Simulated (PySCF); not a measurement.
## Broadened absorption spectrum of C5H8

Compound: C₅H₈.
SMILES: `C(=C\C)/C=C`

Method: PySCF 2.14.0, density-fitted response routines, TDDFT CAM-B3LYP/aug-cc-pVTZ, vertical, gas phase, core orbitals frozen in the response. Isolated species at its PBE0-D3(BJ)/def2-TZVP geometry (one conformer only). Torsions of this conformer, `[CH2:1]=[CH:2]/[CH:3]=[CH:4]/[CH3:5]`: C1–C2–C3–C4 180°.

Computed states:

| state | E (eV) | f |
| --- | --- | --- |
| S1 | 5.72 | 0.786 |
| S2 | 5.76 | 0.0029 |
| S3 | 5.98 | 0.0003 |
| S4 | 6.17 | 0.011 |
| S5 | 6.65 | 0.021 |
| S6 | 6.69 | 0.0033 |
| S7 | 6.81 | 0.012 |
| S8 | 6.88 | 0.0000 |
| S9 | 7.31 | 0.0001 |
| S10 | 7.51 | 0.0083 |

Each state is given a Gaussian of 0.4 eV full width at half maximum, with ε(max) = 2.175×10⁸ f / Δν̃ (Δν̃ the width in cm⁻¹). The cross-section is σ = 3.8235×10⁻²¹ ε cm², given in Mb (10⁻¹⁸ cm²). The width is an assumption, not a result. The curve ends short of the highest state used, and states not computed would add to its high-energy end.

Question: What does the envelope look like, and where are its maxima?

Answer: 
| λ (nm) | σ (Mb) |
| --- | --- |
| 179.4 | 4.75 |
| 181.2 | 6.60 |
| 182.9 | 7.97 |
| 184.7 | 8.63 |
| 186.5 | 8.29 |
| 188.3 | 7.14 |
| 190.1 | 5.63 |
| 191.9 | 4.26 |
| 193.7 | 3.40 |
| 195.5 | 3.21 |
| 197.2 | 3.78 |
| 199.0 | 5.48 |
| 200.8 | 9.21 |
| 202.6 | 16.57 |
| 204.4 | 29.65 |
| 206.2 | 50.30 |
| 208.0 | 78.91 |
| 209.8 | 113.45 |
| 211.5 | 147.27 |
| 213.3 | 178.27 |
| 215.1 | 198.26 |
| 216.9 | 203.30 |
| 218.7 | 192.93 |
| 220.5 | 170.05 |
| 222.3 | 139.71 |
| 224.1 | 107.35 |
| 225.9 | 77.40 |
| 227.6 | 53.75 |
| 229.4 | 34.54 |
| 231.2 | 21.01 |
| 233.0 | 12.13 |
| 234.8 | 6.66 |
| 236.6 | 3.49 |
| 238.4 | 1.75 |
| 240.2 | 0.84 |
| 241.9 | 0.40 |

Maxima: 217 nm (5.72 eV), ε about 53000, made up of S1 (100%); 185 nm (6.70 eV), ε about 2300, made up of S5 (61%) and S7 (29%) (ε in L mol⁻¹ cm⁻¹; maxima over ε = 5, shares over 10%).

Question: What would ε be at 5.72 eV, the highest of these maxima, with half the width (0.2 eV)?

Answer: About 106000 L mol⁻¹ cm⁻¹ against 53200, a factor of about 2.00; a lone state at its own centre would give exactly 2.

Question: On this curve, what absorbance would a 10⁻³ mol/L sample give at 193 nm over a 1 cm path?

Answer: 193 nm is 6.424 eV, where ε is about 960 L mol⁻¹ cm⁻¹, so A = ε c l ≈ 0.96 (Beer–Lambert, with the gas-phase spectrum and the assumed width).

The TDDFT CAM-B3LYP/aug-cc-pVTZ run behind this (13 atoms in its input) needed 2.6 min (wall time) on 2 threads of Intel Xeon at 2.5 GHz, with a peak memory of 2 GiB. The host was shared, so the time is rough.
